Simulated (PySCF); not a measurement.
Gas-phase reaction: 2 CHF3 + CH4 → 6 F + C3H6 (propylene)

Method: PySCF energies (xtb for GFN2) plus ideal-gas RRHO corrections (1 bar). The comparison is the NASA 1993 polynomial table, which mixes measured and estimated data. † marks an energy on the PBE0/def2-TZVP geometry and frequencies; other levels use their own. MP2 freezes the core. Open shells (unrestricted): F (multiplicity 2); the rest are closed-shell singlets. GFN2 has no spin-polarisation term. Spin-orbit splitting is ignored; it lowers the true energy and changes the entropy of F. MP2 isn't extrapolated to the basis-set limit. The table's entry may be an old estimate for CHF3 (not checked at source).

MP2/def2-SVP† gives ΔH°(298 K) = 1977.8 kJ.

What does GFN2-xTB give, and where does the table lie?

GFN2-xTB: 1845.6 kJ. Table: 1957.2 kJ.
